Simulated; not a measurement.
The input, for the program:

```yaml
crystal:
  periodic: [false, false, false]
  atoms:
    - {symbol: As, position_ang: [0.003520, 0.001246, -0.033349]}
    - {symbol: H, position_ang: [1.097758, 0.023595, 0.832628]}
    - {symbol: H, position_ang: [-0.733772, 1.063998, 0.814541]}
    - {symbol: H, position_ang: [-0.625665, -1.180215, 0.831718]}
basis:
  gaussian: {orbitals: "6-31G*"}
correlation: {method: fic_nevpt4_sd, electrons: outside_noble_gas, active_space: {window: {electrons: 2, orbitals: 4}, states: [{multiplicity: 1, weights: [1, 1]}, {multiplicity: 3, weights: [1]}]}}
scf: {lower_state_search: off}
```

```sh
$ dft run in.yaml --threads 1 --pin off --events-out ev --progress --plain --max-ram 2393MiB
```

Task: Roughly how long does this take on 1 thread of Arm Neoverse V1, shared host, and how much host memory?

Result: 2.1 s wall and 0.1 GiB.

```
these checks for a lower state are left out or cut short: stability, starts, cluster_reference, orbital_swaps, neighbouring_geometries, increment
694 factors; integrals over basis functions are off by at most 2.2e-7 eV
mean field evaluation 1: about -60833.9285 eV, gradient 8.2e0 eV
mean field evaluation 2: about -60833.9416 eV, gradient 8.3e0 eV
mean field evaluation 4: about -60834.3300 eV, gradient 6.1e-1 eV
mean field evaluation 8: about -60834.3316 eV, gradient 8.3e-4 eV
mean field -60834.33164141 eV, -2235.6204528309 hartree, gradient 4.4e-6 eV, S^2 0.000000; 0 other end points of the search recorded, 0 dependent functions left out
reference -60834.33164141 eV, -2235.6204528309 hartree; 18, 18 occupied and 23, 23 virtual orbitals, 694 factors
state -60834.58061977 eV, -2235.6296026168 hartree
state -60826.58414741 eV, -2235.3357376778 hartree
state -60834.58061977 eV, -2235.6296026168 hartree; corrected -60837.77311292 eV, -2235.7469245762 hartree
state -60826.58414741 eV, -2235.3357376778 hartree; corrected -60830.18574716 eV, -2235.4680940272 hartree
state -60828.60026041 eV, -2235.4098284640 hartree
state -60828.60026041 eV, -2235.4098284640 hartree; corrected -60831.72542586 eV, -2235.5246761760 hartree
Total energy: -60833.22809531 eV, -2235.5798982598 hartree
Checks for a lower state left out: stability, starts, cluster_reference, orbital_swaps, neighbouring_geometries, increment
```

Natural occupations, averaged over the states: 1.3206 0.6649 0.0074 0.0071.

The total printed last is the weighted mean of the 3 states, 4.545 eV above the lowest of them, and is no single state's energy.
